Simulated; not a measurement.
# C2H3F3 (1,1,1-trifluoroethane) at RPA@PBE0/cc-pVDZ

What is the vertical singlet–triplet gap of C2H3F3 (1,1,1-trifluoroethane) at RPA@PBE0/cc-pVDZ? 

The calculation is run with an electronic-structure code.

53 further runs of the same task are left out: 1 that didn't finish, 52 set aside as unsound or not needed.

## (1) Starting point

The species is C2H3F3 (8 atoms), meant as a singlet with charge 0. SMILES: `CC(F)(F)F`. The coordinates come from a PBE0-D4/def2-TZVP relaxation.

Bond lengths: C1–C2 1.497 Å, C2–F3 1.341 Å, C2–F4 1.341 Å, C2–F5 1.341 Å, C1–H6 1.089 Å, C1–H7 1.089 Å, C1–H8 1.089 Å. Some angles: C1–C2–F3 111.8°, C1–C2–F4 111.8°, C1–C2–F5 111.8°, F3–C2–F4 107.1°, F3–C2–F5 107.1°, F4–C2–F5 107.1°, C2–C1–H6 109.3°, C2–C1–H7 109.3°, C2–C1–H8 109.3°, H6–C1–H7 109.7°.

## (2) The energy at RPA@PBE0/cc-pVDZ

Contents of input.yaml:

```yaml
basis:
  gaussian: {orbitals: cc-pVDZ}
crystal:
  periodic: [false, false, false]
  atoms:
    - {symbol: C, position_ang: [-0.615400, -0.141500, 0.471500]}
    - {symbol: C, position_ang: [0.557600, 0.109900, -0.423700]}
    - {symbol: F, position_ang: [1.692800, -0.382000, 0.093900]}
    - {symbol: F, position_ang: [0.395200, -0.458200, -1.627700]}
    - {symbol: F, position_ang: [0.754200, 1.420300, -0.629900]}
    - {symbol: H, position_ang: [-0.441600, 0.335800, 1.434900]}
    - {symbol: H, position_ang: [-0.738000, -1.214600, 0.611200]}
    - {symbol: H, position_ang: [-1.512600, 0.273100, 0.014000]}
total_charge: 0
magnetization: {spin_polarized: false}
hamiltonian: {xc: {name: PBE0}}
correlation: {method: rpa, frozen_orbitals: {C: 1, F: 1, H: 0}}
accuracy: high
```

Run with:

```bash
$ dft run input.yaml --threads 1 --pin off --max-ram 3480MiB --events-out events.jsonl --progress --plain --runs-dir runs
```

What it wrote:

```text
Warning: RAYON_NUM_THREADS=1 ignored (pool sized by the plan → 1); use --threads N
Functional definition: PBE0
  name "PBE0"
  parameter a = 0.25
  parameter kappa = 0.804
  parameter beta = 0.06672455060314922
  exchange = (1 - a)*pbe_x(kappa = kappa, mu = beta*pi^2/3) + a*exact_x
  correlation = pbe_c(beta = beta)
1960 factors; integrals over basis functions are off by at most 3.2e-9 eV
mean field evaluation 1: about -10260.2900 eV, gradient 4.6e1 eV
mean field evaluation 2: about -10260.5040 eV, gradient 4.6e1 eV
mean field evaluation 4: about -10264.3393 eV, gradient 5.2e0 eV
mean field evaluation 8: about -10264.3958 eV, gradient 5.4e-2 eV
mean field evaluation 16: about -10264.3958 eV, gradient 4.7e-7 eV
mean field -10264.39580415 eV, -377.2095883452 hartree, gradient 1.8e-8 eV, S^2 0.000000; 0 other end points of the search recorded, 0 dependent functions left out
5 core orbitals not correlated: weight in the atoms' cores, before any rotation towards them, 1.000 or more for the frozen orbitals, at most 0.000 for the correlated occupied ones
reference -10226.49455562 eV, -375.8167431522 hartree; 16, 16 occupied and 64, 64 virtual orbitals, 1960 factors
Total energy: -10257.61495690 eV, -376.9603968050 hartree
```

Run time: 12 s. Hardware: 1 thread of Arm Neoverse V1, shared host; peak memory 0.29 GiB.

## (3) The triplet

Contents of molecule.yaml:

```yaml
crystal:
  periodic: [false, false, false]
  atoms:
    - symbol: C
      position_ang: [-0.615400, -0.141500, 0.471500]
    - symbol: C
      position_ang: [0.557600, 0.109900, -0.423700]
    - symbol: F
      position_ang: [1.692800, -0.382000, 0.093900]
    - symbol: F
      position_ang: [0.395200, -0.458200, -1.627700]
    - symbol: F
      position_ang: [0.754200, 1.420300, -0.629900]
    - symbol: H
      position_ang: [-0.441600, 0.335800, 1.434900]
    - symbol: H
      position_ang: [-0.738000, -1.214600, 0.611200]
    - symbol: H
      position_ang: [-1.512600, 0.273100, 0.014000]
basis:
  gaussian:
    orbitals: cc-pVDZ
magnetization:
  spin_polarized: true
  initial_magnetization: 2
hamiltonian:
  xc: {name: PBE0}
correlation:
  method: rpa
  frozen_orbitals: {C: 1, F: 1, H: 0}
accuracy: high
```

Run with:

```bash
$ dft run molecule.yaml --threads 1 --pin off --max-ram 3480MiB --events-out events.jsonl --progress --plain --runs-dir runs
```

What it wrote:

```text
Warning: RAYON_NUM_THREADS=1 ignored (pool sized by the plan → 1); use --threads N
[... 7 set-up lines as earlier in the session ...]
1960 factors; integrals over basis functions are off by at most 3.3e-9 eV
mean field evaluation 1: about -10245.0264 eV, gradient 3.5e1 eV
mean field evaluation 2: about -10245.3007 eV, gradient 3.5e1 eV
mean field evaluation 4: about -10249.7733 eV, gradient 2.0e1 eV
mean field evaluation 8: about -10252.8072 eV, gradient 3.9e0 eV
mean field evaluation 16: about -10252.9844 eV, gradient 6.0e-1 eV
mean field evaluation 32: about -10253.1371 eV, gradient 8.2e-7 eV
mean field evaluation 64: about -10253.1344 eV, gradient 1.4e-1 eV
mean field evaluation 96: about -10252.2790 eV, gradient 3.0e0 eV
mean field evaluation 128: about -10251.3031 eV, gradient 5.8e0 eV
mean field -10253.13713990 eV, -376.7958400654 hartree, gradient 2.4e-8 eV, S^2 2.004978; 8 other end points of the search recorded, 0 dependent functions left out
5 core orbitals not correlated: weight in the atoms' cores, before any rotation towards them, 1.000 or more for the frozen orbitals, at most 0.000 for the correlated occupied ones
reference -10214.11486538 eV, -375.3617979268 hartree; 17, 15 occupied and 63, 65 virtual orbitals, 1960 factors
Total energy: -10245.97651200 eV, -376.5326918437 hartree
```

It took 64 s on 1 thread of Arm Neoverse V1, shared host; peak memory 0.53 GiB.

## (4) Summary of results

At RPA@PBE0/cc-pVDZ, 5 core orbitals frozen:

| quantity | value |
| --- | --- |
| singlet: total energy | -376.96040 Eh |
| singlet: RPA correlation energy (valence) | -1143.7 mEh |
| triplet: total energy | -376.53269 Eh |
| triplet: RPA correlation energy (valence) | -1170.9 mEh |
| triplet: ⟨S²⟩ of the reference determinant | 2.005 |
| vertical energy of the triplet above the singlet | 11.638 eV |

**Reading.** At this shape the triplet lies 11.64 eV (1123 kJ/mol) above the singlet.
